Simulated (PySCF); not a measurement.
A species of formula C4H6O2 has this rotational fingerprint, computed with PBE0-D3(BJ)/def2-SVP geometry optimisation, gas phase (PySCF):

| Item | Value |
| --- | --- |
| Rotational constants | A = 5393, B = 3524, C = 2160 MHz |
| Dipole components | \|μa\| = 0.52 D, \|μb\| = 1.46 D, \|μc\| = 0.00 D |
| Inertial defect | -3.12 u·Å² |
| κ | -0.16 |

Question: Which structure is it? (One computed conformer of each.)
A. `[CH2:1]=[CH:2][CH2:3][C:4](=[O:5])[OH:6]` with C1–C2–C3–C4 -136°, C2–C3–C4–O5 -17°, C3–C4–O6–H 178° (3-butenoic acid)
B. `[CH3:1]/[CH:2]=[CH:3]/[C:4](=[O:5])[OH:6]` with C2–C3–C4–O5 180°, C3–C4–O6–H 180°
C. `[O:1]=[C:2]1[CH2:3][CH2:4][CH2:5][O:6]1` with O1–C2–C3–C4 -163°, C2–C3–C4–C5 -29°, C3–C4–C5–O6 31°, C4–C5–O6–C2 -22°
D. `[CH2:1]=[CH:2][C:3](=[O:4])[O:5][CH3:6]` with C1–C2–C3–O4 -1°, C2–C3–O5–C6 180°
E. `[CH2:1]=[C:2]([CH3:3])[C:4](=[O:5])[OH:6]` with C1–C2–C4–O5 180°, C2–C4–O6–H 180° (methacrylic acid)
F. `[CH3:1][CH2:2][C:3](=[O:4])[CH:5]=[O:6]` with C1–C2–C3–O4 1°, C2–C3–C5–O6 0°

Answer: E. It is C=C(C)C(=O)O, an asymmetric top, point group Cs. The candidates at the same level (rigid rotor, commonest isotopes):

```
      SMILES  A (MHz)  B (MHz)  C (MHz)  μa (D)  μb (D)  μc (D)  Δ (u·Å²)  point group                        rotor
C/C=C/C(=O)O     9980     1939     1640    2.19    1.54    0.00     -3.13           Cs  near-prolate asymmetric top
  C=CC(=O)OC    10398     2339     1933    0.16    1.47    0.01     -3.21      near Cs  near-prolate asymmetric top
  CCC(=O)C=O     6744     2504     1868    0.69    0.75    0.00     -6.20           Cs               asymmetric top
C=C(C)C(=O)O     5393     3524     2160    0.52    1.46    0.00     -3.12           Cs               asymmetric top
   O=C1CCCO1     7364     3615     2589    4.21    1.41    0.41    -13.20           C1               asymmetric top
  C=CCC(=O)O     9097     2059     1767    0.31    1.54    0.23    -15.05           C1  near-prolate asymmetric top
```

`C=CCC(=O)O` has A 69 % too high; `C/C=C/C(=O)O` has A 85 % too high; `C=CC(=O)OC` has A 93 % too high; `CCC(=O)C=O` has B 29 % too low; `O=C1CCCO1` has A 37 % too high. In the right answer the mirror of this Cs structure is the ab plane, so μc vanishes by symmetry. No structure here is proved a minimum.

Time and hardware: 6 timed runs behind this (PBE0-D3(BJ)/def2-SVP geometry optimisation; inputs of 12 atoms) needed 30 to 67 s of wall time each (median 38 s), on one thread of Arm Neoverse V1 or Arm Neoverse V2 (where recorded). Some hosts were shared with other jobs.
